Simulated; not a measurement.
Species: C3H5, charge 0, doublet. C3H5 (SMILES C[C]=C, doublet).
B3LYP-D3(BJ)/def2-TZVP minimum from the program:
```
C
C 1 1.3046
H 2 1.0851 1 122.58
H 2 1.0936 3 116.06 1 180.00
C 1 1.4640 2 140.56 3 180.00
H 5 1.0927 1 111.28 2 120.10
H 5 1.0927 6 107.46 1 -122.05
H 5 1.0997 6 107.90 7 -116.11
```
Charge 0, spin multiplicity 2.

Quantity: enthalpy of formation at 298 K (by atomisation, with harmonic B3LYP-D3(BJ) thermal terms and the atoms' measured values of the G2/97 table; no spin-orbit terms), in kcal/mol. UHF or UKS for unpaired electrons; spin-orbit terms are left out. Cores are frozen in correlated methods. Rows without X2C or -DK are non-relativistic. CBS(X,Y): correlation extrapolated as X^-3, Hartree-Fock from the larger set. A bracket is a step between two methods taken in the basis named. Functionals run without relativity, which enters their misses. '+ core + X2C': CCSD(T) terms for core correlation (cc-pwCVTZ) and scalar relativity (cc-pVTZ-DK). Where a partner has so few electrons that a lower coupled-cluster level is exact, that level stands in. The UHF reference of C3H5 (C=[C]C, doublet) is spin-contaminated (<S^2> up to 0.16 over the pure value in the sets run).

| level | program | enthalpy of formation at 298 K (kcal/mol) | difference against the last row |
|---|---|---|---|
| wB97M-V/def2-TZVPD | unnamed code | 60.4 | 0.9 |
| MP2/cc-pVDZ | unnamed code | 112.4 | 52.9 |
| MP2/cc-pVQZ | unnamed code | 67.0 | 7.5 |
| CCSD(T)/aug-cc-pVTZ | unnamed code | 76.3 | 16.8 |
| CCSDT(Q)/cc-pVDZ | unnamed code | 113.7 | 54.2 |
| CCSD(T)/CBS(cc-pVTZ,cc-pVQZ) + [CCSDT(Q) - CCSD(T)]/cc-pVDZ + core + X2C | unnamed code | 59.5 | 0.0 |
